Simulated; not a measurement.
in.yaml

```yaml
crystal:
  periodic: [false, false, false]
  atoms:
    - {symbol: Ge, position_ang: [-1.210800, -0.004383, -0.000002]}
    - {symbol: Ge, position_ang: [1.210800, 0.004383, 0.000002]}
    - {symbol: H, position_ang: [-1.751017, 1.434975, 0.008335]}
    - {symbol: H, position_ang: [-1.743167, -0.734187, 1.244034]}
    - {symbol: H, position_ang: [-1.743215, -0.719746, -1.252377]}
    - {symbol: H, position_ang: [1.751017, -1.434975, -0.008335]}
    - {symbol: H, position_ang: [1.743215, 0.719746, 1.252377]}
    - {symbol: H, position_ang: [1.743167, 0.734187, -1.244034]}
basis:
  gaussian: {orbitals: cc-pVDZ}
correlation: {method: sc_nevpt2, electrons: outside_noble_gas, active_space: {window: {electrons: 8, orbitals: 8}}}
```

```sh
$ dft run in.yaml --threads 1 --pin off --events-out ev --progress --plain --max-ram 2393MiB
```

Output:

```
910 factors; integrals over basis functions are off by at most 8.7e-4 eV
mean field evaluation 1: about -113039.3355 eV, gradient 1.2e1 eV
mean field evaluation 2: about -113039.3423 eV, gradient 1.2e1 eV
mean field evaluation 4: about -113040.1810 eV, gradient 7.5e-1 eV
mean field evaluation 8: about -113040.1837 eV, gradient 2.7e-6 eV
mean field -113040.18374910 eV, -4154.1501313910 hartree, gradient 2.2e-6 eV, S^2 0.000000; 0 other end points of the search recorded, 0 dependent functions left out
reference -113040.18374910 eV, -4154.1501313910 hartree; 35, 35 occupied and 49, 49 virtual orbitals, 910 factors
state -113041.72499517 eV, -4154.2067711392 hartree
state -113041.72499517 eV, -4154.2067711392 hartree; corrected -113045.76752264 eV, -4154.3553312837 hartree
state -113041.59754095 eV, -4154.2020872831 hartree
state -113041.59754095 eV, -4154.2020872831 hartree; corrected -113045.77166174 eV, -4154.3554833929 hartree
state -113041.59754095 eV, -4154.2020872831 hartree; corrected -113045.77166174 eV, -4154.3554833929 hartree
the orbitals are reached from a further start. From the first start the search ends at -113041.72497252 eV, -4154.2067703069 hartree
WARN: the results are in doubt because another end's mean lies 0.127 eV lower, and its corrected mean 0.004 eV higher
Total energy: -113045.77166174 eV, -4154.3554833929 hartree
In doubt: another end's mean lies 0.127 eV lower, and its corrected mean 0.004 eV higher
```

Natural occupations: 1.9859 1.9800 1.9759 1.9735 0.0289 0.0233 0.0186 0.0138.

Ran on 1 thread of Intel Xeon, shared host: 77 s wall, 0.26 GiB peak host memory.
